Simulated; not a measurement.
# C₅H₁₂O+ (doublet): energies up the ladder

The task, for C₅H₁₂O+ (doublet): energies up the ladder. Charge +1. Spin multiplicity 2.

Method: the levels named in each step.

### Step 1. Starting point

Bond lengths (14 of 17 bonds, heavy atoms first): C1–C2 1.526 Å, C2–C3 1.527 Å, C2–C4 1.534 Å, C4–C5 1.530 Å, C5–O6 1.408 Å, C1–H7 1.089 Å, C1–H8 1.088 Å, C1–H9 1.087 Å, C2–H10 1.095 Å, C3–H11 1.088 Å, C3–H12 1.088 Å, C3–H13 1.088 Å, C4–H14 1.095 Å, C4–H15 1.091 Å. Angles (14 of 31 angles, heavy atoms first): C1–C2–C3 110.1°, C1–C2–C4 111.4°, C3–C2–C4 110.1°, C2–C4–C5 113.2°, C4–C5–O6 113.0°, C1–C2–H10 108.5°, C3–C2–H10 108.8°, C4–C2–H10 107.9°, C2–C1–H7 110.5°, C2–C1–H8 110.3°, C2–C1–H9 111.1°, C2–C3–H11 110.6°, C2–C3–H12 110.9°, C2–C3–H13 110.3°.

Coordinates:

```xyz
18

C    -1.7595   -0.6609   -0.3994
C    -0.6845    0.4218   -0.3505
C    -1.3341    1.8031   -0.2974
C     0.2469    0.2316    0.8529
C     1.2196   -0.9369    0.6820
O     2.0601   -0.7930   -0.4386
H    -2.3646   -0.6373    0.5053
H    -2.4140   -0.5034   -1.2538
H    -1.3153   -1.6481   -0.4933
H    -0.0788    0.3513   -1.2605
H    -1.9778    1.9563   -1.1606
H    -0.5792    2.5869   -0.2919
H    -1.9376    1.9025    0.6030
H     0.8306    1.1462    0.9985
H    -0.3433    0.0677    1.7562
H     0.6803   -1.8717    0.5196
H     1.8213   -1.0441    1.5979
H     2.5230    0.0498   -0.3688
```

### Step 2. A rough first relaxation, PBE-D4/def2-SVP

input.yaml

```yaml
crystal:
  periodic: [false, false, false]
  atoms:
    - { symbol: C, position_ang: [-1.75954, -0.66089, -0.39938] }
    - { symbol: C, position_ang: [-0.68454, 0.42175, -0.35053] }
    - { symbol: C, position_ang: [-1.33413, 1.80314, -0.29738] }
    - { symbol: C, position_ang: [0.24694, 0.23156, 0.85286] }
    - { symbol: C, position_ang: [1.21964, -0.93695, 0.68199] }
    - { symbol: O, position_ang: [2.06013, -0.79298, -0.43856] }
    - { symbol: H, position_ang: [-2.36461, -0.63729, 0.5053] }
    - { symbol: H, position_ang: [-2.41399, -0.50337, -1.25376] }
    - { symbol: H, position_ang: [-1.3153, -1.64813, -0.49334] }
    - { symbol: H, position_ang: [-0.07883, 0.35126, -1.26046] }
    - { symbol: H, position_ang: [-1.9778, 1.95626, -1.16062] }
    - { symbol: H, position_ang: [-0.57923, 2.58686, -0.29195] }
    - { symbol: H, position_ang: [-1.93763, 1.9025, 0.60298] }
    - { symbol: H, position_ang: [0.83055, 1.14619, 0.99847] }
    - { symbol: H, position_ang: [-0.34328, 0.06772, 1.75617] }
    - { symbol: H, position_ang: [0.68028, -1.87173, 0.51956] }
    - { symbol: H, position_ang: [1.82126, -1.04407, 1.59791] }
    - { symbol: H, position_ang: [2.52304, 0.04977, -0.3688] }
magnetization:
  spin_polarized: true
  initial_magnetization: 1
total_charge: 1
basis:
  gaussian: { orbitals: def2-SVP }
hamiltonian:
  xc: pbe
  dispersion: d4
relax:
  f_tol: 0.03
  max_steps: 200
```

Launch:

```sh
$ dft run input.yaml --threads 4 --pin off --max-ram 10240MiB --backend cpu --events-out ev --progress --plain --runs-dir out
```

What it wrote, cut to the lines that bear on the results:

```text
Warning: RAYON_NUM_THREADS=4 ignored (pool sized by the plan → 4); use --threads N
[...]
Functional definition: PBE
[...]
1629 factors; their error is unknown
[...]
mean field -7403.22897194 eV, -272.0636466301 hartree, gradient 1.6e-5 eV, S^2 0.751325; 8 other end points of the search recorded, 0 dependent functions left out
[...]
reference -7403.22901215 eV, -272.0636481077 hartree; 25, 24 occupied and 119, 120 virtual orbitals, 1629 factors
relax step   1: F+E_penalty+E_count = -7403.53773608 eV  Δ(F+E_penalty+E_count) = +0.000e0 eV  max|allowed force component| = 2.053e0 eV/Å  Δτ_max = 0.0000 Å  (164 SCF iters, accepted)
[...]
relax step   5: F+E_penalty+E_count = -7403.89514793 eV  Δ(F+E_penalty+E_count) = -4.753e-3 eV  max|allowed force component| = 9.321e-2 eV/Å  Δτ_max = 0.0547 Å  (35 SCF iters, accepted)
[...]
relax step   9: F+E_penalty+E_count = -7403.89259538 eV  Δ(F+E_penalty+E_count) = +7.141e-3 eV  max|allowed force component| = 2.243e-1 eV/Å  Δτ_max = 0.0797 Å  (36 SCF iters, rejected (line search))
[...]
relax step  13: F+E_penalty+E_count = -7403.90836757 eV  Δ(F+E_penalty+E_count) = -1.202e-3 eV  max|allowed force component| = 1.785e-1 eV/Å  Δτ_max = 0.0361 Å  (35 SCF iters, accepted)
[...]
relax step  17: F+E_penalty+E_count = -7403.91391774 eV  Δ(F+E_penalty+E_count) = -8.293e-4 eV  max|allowed force component| = 3.771e-2 eV/Å  Δτ_max = 0.0131 Å  (37 SCF iters, accepted)
[...]
Atom 1 at    -0.681720     0.485036    -0.418391 Å, force     0.000570    -0.012845    -0.003174 eV/Å
Atom 2 at    -1.461918     1.812049    -0.111364 Å, force    -0.003418     0.002832    -0.003108 eV/Å
Atom 3 at     0.307413     0.454641     0.754350 Å, force    -0.000581    -0.002292    -0.000732 eV/Å
Atom 4 at     1.152918    -0.946373     0.743992 Å, force    -0.002667     0.007742     0.024392 eV/Å
Atom 5 at     1.858155    -1.173170    -0.396697 Å, force    -0.011020    -0.007360    -0.008050 eV/Å
Atom 6 at    -2.165684    -0.906863     0.399364 Å, force     0.001710     0.000344     0.000459 eV/Å
Atom 7 at    -2.371641    -0.529865    -1.338945 Å, force    -0.001259    -0.000978     0.001336 eV/Å
Atom 8 at    -1.068072    -1.616088    -0.859691 Å, force    -0.001446     0.000906     0.000253 eV/Å
Atom 9 at    -0.097466     0.604964    -1.354887 Å, force    -0.002215     0.002063    -0.003255 eV/Å
Atom 10 at    -2.092707     1.974510    -1.018126 Å, force     0.001870     0.001541     0.000342 eV/Å
Atom 11 at    -0.792678     2.682386     0.017312 Å, force    -0.001433    -0.000055    -0.000374 eV/Å
Atom 12 at    -2.131045     1.717943     0.765744 Å, force     0.001344    -0.000441     0.001123 eV/Å
Atom 13 at     1.037166     1.288165     0.720359 Å, force     0.003017    -0.000706    -0.001018 eV/Å
Atom 14 at    -0.184193     0.450236     1.749959 Å, force    -0.001237    -0.004122     0.001962 eV/Å
Atom 15 at     0.419685    -1.764011     0.879818 Å, force    -0.003679    -0.002090    -0.006987 eV/Å
Atom 16 at     1.801757    -0.775558     1.640117 Å, force     0.000557     0.000162    -0.004056 eV/Å
Atom 17 at     2.680990    -0.633543    -0.429063 Å, force     0.018905     0.008430    -0.000647 eV/Å
Dipole moment:     0.509700     0.126557     0.261919 e Å
```

It took 1.9 min on 4 threads of Intel Xeon at 2.50GHz (Skylake/Cascade Lake), shared host; peak memory 0.32 GiB.

Relaxation path:

```csv
step,energy from step 1 (eV),largest force component (eV/Å)
1,0.0000,2.0534
2,-0.2919,0.9448
3,-0.3382,0.3545
4,-0.3527,0.1603
5,-0.3574,0.0932
6,-0.3592,0.0755
7,-0.3620,0.0742
8,-0.3606,0.2380
9,-0.3549,0.2243
10,-0.3646,0.0807
11,-0.3674,0.1865
12,-0.3694,0.2230
13,-0.3706,0.1785
14,-0.3728,0.1579
15,-0.3746,0.1540
16,-0.3754,0.1185
17,-0.3762,0.0377
18,-0.3706,0.2418
19,-0.3766,0.0244
```

Step 1 is the start. Steps 8, 9, 18 were tried and not accepted.

Before: Bond lengths (14 of 17 bonds, heavy atoms first): C1–C2 1.526 Å, C2–C3 1.527 Å, C2–C4 1.534 Å, C4–C5 1.530 Å, C5–O6 1.408 Å, C1–H7 1.089 Å, C1–H8 1.088 Å, C1–H9 1.087 Å, C2–H10 1.095 Å, C3–H11 1.088 Å, C3–H12 1.088 Å, C3–H13 1.088 Å, C4–H14 1.095 Å, C4–H15 1.091 Å. Angles (14 of 31 angles, heavy atoms first): C1–C2–C3 110.1°, C1–C2–C4 111.4°, C3–C2–C4 110.1°, C2–C4–C5 113.2°, C4–C5–O6 113.0°, C1–C2–H10 108.5°, C3–C2–H10 108.8°, C4–C2–H10 107.9°, C2–C1–H7 110.5°, C2–C1–H8 110.3°, C2–C1–H9 111.1°, C2–C3–H11 110.6°, C2–C3–H12 110.9°, C2–C3–H13 110.3°.

After: Bond lengths (14 of 17 bonds, heavy atoms first): C1–C2 1.518 Å, C2–C3 1.570 Å, C2–C4 1.534 Å, C4–C5 1.636 Å, C5–O6 1.360 Å, C1–H7 1.109 Å, C1–H8 1.109 Å, C1–H9 1.112 Å, C2–H10 1.110 Å, C3–H11 1.116 Å, C3–H12 1.105 Å, C3–H13 1.107 Å, C4–H14 1.108 Å, C4–H15 1.110 Å. Angles (14 of 31 angles, heavy atoms first): C1–C2–C3 111.8°, C1–C2–C4 116.4°, C3–C2–C4 100.8°, C2–C4–C5 110.2°, C4–C5–O6 114.6°, C1–C2–H10 109.9°, C3–C2–H10 109.6°, C4–C2–H10 107.9°, C2–C1–H7 112.2°, C2–C1–H8 110.9°, C2–C1–H9 111.2°, C2–C3–H11 104.2°, C2–C3–H12 112.8°, C2–C3–H13 112.5°.

### Step 3. Relaxation, PBE0-D4/def2-TZVP

input.yaml

```yaml
crystal:
  periodic: [false, false, false]
  atoms:
    - { symbol: C, position_ang: [-1.6179995, -0.70285962, -0.54339153] }
    - { symbol: C, position_ang: [-0.68171973, 0.48503641, -0.41839134] }
    - { symbol: C, position_ang: [-1.46191779, 1.81204947, -0.11136355] }
    - { symbol: C, position_ang: [0.30741271, 0.45464108, 0.7543498] }
    - { symbol: C, position_ang: [1.15291751, -0.94637251, 0.74399239] }
    - { symbol: O, position_ang: [1.85815452, -1.17317004, -0.39669726] }
    - { symbol: H, position_ang: [-2.16568392, -0.90686271, 0.39936445] }
    - { symbol: H, position_ang: [-2.37164072, -0.5298655, -1.33894505] }
    - { symbol: H, position_ang: [-1.06807202, -1.61608814, -0.85969064] }
    - { symbol: H, position_ang: [-0.09746623, 0.6049644, -1.35488709] }
    - { symbol: H, position_ang: [-2.09270687, 1.97451007, -1.0181264] }
    - { symbol: H, position_ang: [-0.79267758, 2.68238593, 0.0173118] }
    - { symbol: H, position_ang: [-2.1310448, 1.71794274, 0.76574444] }
    - { symbol: H, position_ang: [1.03716565, 1.28816496, 0.72035929] }
    - { symbol: H, position_ang: [-0.18419332, 0.45023576, 1.74995864] }
    - { symbol: H, position_ang: [0.41968463, -1.76401094, 0.87981787] }
    - { symbol: H, position_ang: [1.80175742, -0.77555849, 1.64011681] }
    - { symbol: H, position_ang: [2.68099005, -0.63354288, -0.42906262] }
magnetization:
  spin_polarized: true
  initial_magnetization: 1
total_charge: 1
basis:
  gaussian: { orbitals: def2-TZVP }
hamiltonian:
  xc: pbe0
  dispersion: d4
relax:
  f_tol: 0.004
  max_steps: 150
```

Launch:

```sh
$ dft run input.yaml --threads 4 --pin off --max-ram 10240MiB --backend cpu --events-out ev --progress --plain --runs-dir out
```

What it wrote, cut to the lines that bear on the results:

```text
Warning: RAYON_NUM_THREADS=4 ignored (pool sized by the plan → 4); use --threads N
[...]
Functional definition: PBE0
[...]
1579 factors; their error is unknown
[...]
mean field -7412.49201532 eV, -272.4040571954 hartree, gradient 6.1e-5 eV, S^2 0.754352; 0 other end points of the search recorded, 0 dependent functions left out
[...]
reference -7412.49204794 eV, -272.4040583943 hartree; 25, 24 occupied and 233, 234 virtual orbitals, 1579 factors
relax step   1: F+E_penalty+E_count = -7412.75172471 eV  Δ(F+E_penalty+E_count) = +0.000e0 eV  max|allowed force component| = 8.753e-1 eV/Å  Δτ_max = 0.0000 Å  (36 SCF iters, accepted)
[...]
relax step   4: F+E_penalty+E_count = -7412.79631471 eV  Δ(F+E_penalty+E_count) = +5.192e-2 eV  max|allowed force component| = 9.730e-1 eV/Å  Δτ_max = 0.1385 Å  (42 SCF iters, rejected (line search))
[...]
Atom 8 at    -1.131709    -1.606954    -0.794085 Å, force    -0.000418     0.000509    -0.000138 eV/Å
Atom 9 at    -0.135515     0.598328    -1.350410 Å, force    -0.000614     0.000222    -0.000159 eV/Å
Atom 10 at    -2.114307     1.949569    -1.020111 Å, force     0.000171    -0.000167     0.000583 eV/Å
Atom 11 at    -0.797164     2.677527    -0.078445 Å, force     0.000133    -0.000520    -0.000116 eV/Å
Atom 12 at    -2.077941     1.750676     0.746169 Å, force     0.000117     0.000211    -0.000579 eV/Å
Atom 13 at     1.001343     1.254905     0.746479 Å, force     0.000393    -0.000536     0.000415 eV/Å
Atom 14 at    -0.218830     0.345910     1.718715 Å, force     0.000736    -0.000480     0.000427 eV/Å
Atom 15 at     0.433836    -1.745530     0.716093 Å, force    -0.000137     0.000610     0.000144 eV/Å
Atom 16 at     1.770824    -0.842622     1.642570 Å, force     0.000099    -0.000200    -0.000065 eV/Å
Atom 17 at     2.811295    -0.636168    -0.304792 Å, force    -0.000179     0.000822     0.001721 eV/Å
Dipole moment:     0.659233     0.019387     0.379488 e Å
```

Wall time 5.1 min (4 threads of Intel Xeon at 2.50GHz (Skylake/Cascade Lake), shared host); peak memory 0.98 GiB.

Relaxation path:

| step | energy from step 1 (eV) | largest force component (eV/Å) |
| --- | --- | --- |
| 1 | 0.0000 | 0.8753 |
| 2 | -0.0794 | 0.5080 |
| 3 | -0.0965 | 0.3084 |
| 4 | -0.0446 | 0.9730 |
| 5 | -0.1134 | 0.1668 |
| 6 | -0.1111 | 0.4008 |
| 7 | -0.1199 | 0.0558 |
| 8 | -0.1188 | 0.1320 |
| 9 | -0.1206 | 0.0830 |
| 10 | -0.1210 | 0.0393 |
| 11 | -0.1212 | 0.0107 |
| 12 | -0.1212 | 0.0351 |
| 13 | -0.1214 | 0.0060 |
| 14 | -0.1214 | 0.0063 |
| 15 | -0.1214 | 0.0026 |

Step 1 is the start. Steps 4, 6, 8 were tried and not accepted.

Before: Bond lengths (14 of 17 bonds, heavy atoms first): C1–C2 1.518 Å, C2–C3 1.570 Å, C2–C4 1.534 Å, C4–C5 1.636 Å, C5–O6 1.360 Å, C1–H7 1.109 Å, C1–H8 1.109 Å, C1–H9 1.112 Å, C2–H10 1.110 Å, C3–H11 1.116 Å, C3–H12 1.105 Å, C3–H13 1.107 Å, C4–H14 1.108 Å, C4–H15 1.110 Å. Angles (14 of 31 angles, heavy atoms first): C1–C2–C3 111.8°, C1–C2–C4 116.4°, C3–C2–C4 100.8°, C2–C4–C5 110.2°, C4–C5–O6 114.6°, C1–C2–H10 109.9°, C3–C2–H10 109.6°, C4–C2–H10 107.9°, C2–C1–H7 112.2°, C2–C1–H8 110.9°, C2–C1–H9 111.2°, C2–C3–H11 104.2°, C2–C3–H12 112.8°, C2–C3–H13 112.5°.

After: Bond lengths (14 of 17 bonds, heavy atoms first): C1–C2 1.513 Å, C2–C3 1.567 Å, C2–C4 1.487 Å, C4–C5 1.741 Å, C5–O6 1.326 Å, C1–H7 1.093 Å, C1–H8 1.091 Å, C1–H9 1.094 Å, C2–H10 1.092 Å, C3–H11 1.095 Å, C3–H12 1.089 Å, C3–H13 1.090 Å, C4–H14 1.091 Å, C4–H15 1.093 Å. Angles (14 of 31 angles, heavy atoms first): C1–C2–C3 110.8°, C1–C2–C4 115.7°, C3–C2–C4 101.0°, C2–C4–C5 110.3°, C4–C5–O6 111.2°, C1–C2–H10 110.8°, C3–C2–H10 107.6°, C4–C2–H10 110.3°, C2–C1–H7 111.7°, C2–C1–H8 110.4°, C2–C1–H9 111.6°, C2–C3–H11 105.3°, C2–C3–H12 112.5°, C2–C3–H13 111.4°.

### Step 4. Relaxation, PBE0-D4/def2-SVP

input.yaml

```yaml
crystal:
  periodic: [false, false, false]
  atoms:
    - { symbol: C, position_ang: [-1.64487425, -0.68634176, -0.49974814] }
    - { symbol: C, position_ang: [-0.68686788, 0.48125329, -0.41485978] }
    - { symbol: C, position_ang: [-1.46204933, 1.81758439, -0.1510637] }
    - { symbol: C, position_ang: [0.25079812, 0.46354625, 0.73858605] }
    - { symbol: C, position_ang: [1.21469384, -0.98550873, 0.712035] }
    - { symbol: O, position_ang: [1.94226649, -1.05811201, -0.39429093] }
    - { symbol: H, position_ang: [-2.16013629, -0.85549373, 0.44943629] }
    - { symbol: H, position_ang: [-2.40270344, -0.50096949, -1.26181844] }
    - { symbol: H, position_ang: [-1.13170884, -1.60695365, -0.79408514] }
    - { symbol: H, position_ang: [-0.13551521, 0.5983278, -1.35041002] }
    - { symbol: H, position_ang: [-2.11430664, 1.94956923, -1.02011108] }
    - { symbol: H, position_ang: [-0.79716375, 2.67752709, -0.0784446] }
    - { symbol: H, position_ang: [-2.07794056, 1.75067649, 0.74616946] }
    - { symbol: H, position_ang: [1.00134305, 1.25490456, 0.74647886] }
    - { symbol: H, position_ang: [-0.2188298, 0.34590974, 1.71871544] }
    - { symbol: H, position_ang: [0.43383567, -1.74552962, 0.71609262] }
    - { symbol: H, position_ang: [1.77082382, -0.84262171, 1.64257035] }
    - { symbol: H, position_ang: [2.81129501, -0.63616816, -0.30479222] }
magnetization:
  spin_polarized: true
  initial_magnetization: 1
total_charge: 1
basis:
  gaussian: { orbitals: def2-SVP }
hamiltonian:
  xc: pbe0
  dispersion: d4
relax:
  f_tol: 0.004
  max_steps: 80
```

Launch:

```sh
$ dft run input.yaml --threads 4 --pin off --max-ram 10240MiB --backend cpu --events-out ev --progress --plain --runs-dir out
```

What it wrote, cut to the lines that bear on the results:

```text
Warning: RAYON_NUM_THREADS=4 ignored (pool sized by the plan → 4); use --threads N
[...]
Functional definition: PBE0
[...]
1638 factors; integrals over basis functions are off by at most 2.5e-4 eV
[...]
mean field -7404.43214690 eV, -272.1078624942 hartree, gradient 3.3e-5 eV, S^2 0.753675; 0 other end points of the search recorded, 0 dependent functions left out
[...]
reference -7404.43217797 eV, -272.1078636360 hartree; 25, 24 occupied and 119, 120 virtual orbitals, 1638 factors
relax step   1: F+E_penalty+E_count = -7404.69175635 eV  Δ(F+E_penalty+E_count) = +0.000e0 eV  max|allowed force component| = 4.087e-1 eV/Å  Δτ_max = 0.0000 Å  (33 SCF iters, accepted)
[...]
relax step   7: F+E_penalty+E_count = -7404.71197406 eV  Δ(F+E_penalty+E_count) = -6.745e-5 eV  max|allowed force component| = 5.334e-3 eV/Å  Δτ_max = 0.0029 Å  (30 SCF iters, accepted)
[...]
Atom 8 at    -1.114259    -1.615630    -0.797116 Å, force     0.000479    -0.000125    -0.000237 eV/Å
Atom 9 at    -0.128011     0.600803    -1.348769 Å, force     0.000903    -0.000131    -0.000048 eV/Å
Atom 10 at    -2.119685     1.958964    -1.022324 Å, force    -0.000122     0.000156    -0.000111 eV/Å
Atom 11 at    -0.789798     2.686728    -0.077227 Å, force     0.000294     0.000076     0.000268 eV/Å
Atom 12 at    -2.083643     1.762341     0.755782 Å, force    -0.000477     0.000227     0.000378 eV/Å
Atom 13 at     1.004956     1.259267     0.756827 Å, force    -0.001058     0.001501     0.000055 eV/Å
Atom 14 at    -0.217324     0.346220     1.734979 Å, force    -0.000835     0.001488    -0.000052 eV/Å
Atom 15 at     0.433025    -1.748963     0.752761 Å, force     0.001429    -0.000879     0.000210 eV/Å
Atom 16 at     1.796400    -0.830050     1.643103 Å, force     0.000838    -0.000356     0.000719 eV/Å
Atom 17 at     2.790903    -0.642118    -0.338854 Å, force    -0.001263     0.000136     0.000320 eV/Å
Dipole moment:     0.702433     0.003435     0.374758 e Å
```

Wall time 98 s (4 threads of Intel Xeon at 2.50GHz (Skylake/Cascade Lake), shared host); peak memory 0.56 GiB.

The steps of the relaxation:

| step | E - E(step 1) (eV) | largest force component (eV/Å) |
| --- | --- | --- |
| 1 | 0.0000 | 0.4087 |
| 2 | -0.0171 | 0.1701 |
| 3 | -0.0195 | 0.0656 |
| 4 | -0.0177 | 0.1225 |
| 5 | -0.0201 | 0.0165 |
| 6 | -0.0202 | 0.0259 |
| 7 | -0.0202 | 0.0053 |
| 8 | -0.0202 | 0.0029 |

Step 1 is the start. Step 4 was tried and not accepted.

Before: Bond lengths (14 of 17 bonds, heavy atoms first): C1–C2 1.513 Å, C2–C3 1.567 Å, C2–C4 1.487 Å, C4–C5 1.741 Å, C5–O6 1.326 Å, C1–H7 1.093 Å, C1–H8 1.091 Å, C1–H9 1.094 Å, C2–H10 1.092 Å, C3–H11 1.095 Å, C3–H12 1.089 Å, C3–H13 1.090 Å, C4–H14 1.091 Å, C4–H15 1.093 Å. Angles (14 of 31 angles, heavy atoms first): C1–C2–C3 110.8°, C1–C2–C4 115.7°, C3–C2–C4 101.0°, C2–C4–C5 110.3°, C4–C5–O6 111.2°, C1–C2–H10 110.8°, C3–C2–H10 107.6°, C4–C2–H10 110.3°, C2–C1–H7 111.7°, C2–C1–H8 110.4°, C2–C1–H9 111.6°, C2–C3–H11 105.3°, C2–C3–H12 112.5°, C2–C3–H13 111.4°.

After: Bond lengths (14 of 17 bonds, heavy atoms first): C1–C2 1.515 Å, C2–C3 1.565 Å, C2–C4 1.496 Å, C4–C5 1.714 Å, C5–O6 1.326 Å, C1–H7 1.101 Å, C1–H8 1.099 Å, C1–H9 1.103 Å, C2–H10 1.101 Å, C3–H11 1.103 Å, C3–H12 1.098 Å, C3–H13 1.099 Å, C4–H14 1.100 Å, C4–H15 1.102 Å. Angles (14 of 31 angles, heavy atoms first): C1–C2–C3 111.4°, C1–C2–C4 115.6°, C3–C2–C4 101.6°, C2–C4–C5 111.0°, C4–C5–O6 111.7°, C1–C2–H10 110.3°, C3–C2–H10 107.7°, C4–C2–H10 109.7°, C2–C1–H7 111.9°, C2–C1–H8 110.6°, C2–C1–H9 111.5°, C2–C3–H11 105.6°, C2–C3–H12 112.6°, C2–C3–H13 111.8°.

(Continued in part 2 of 2.)
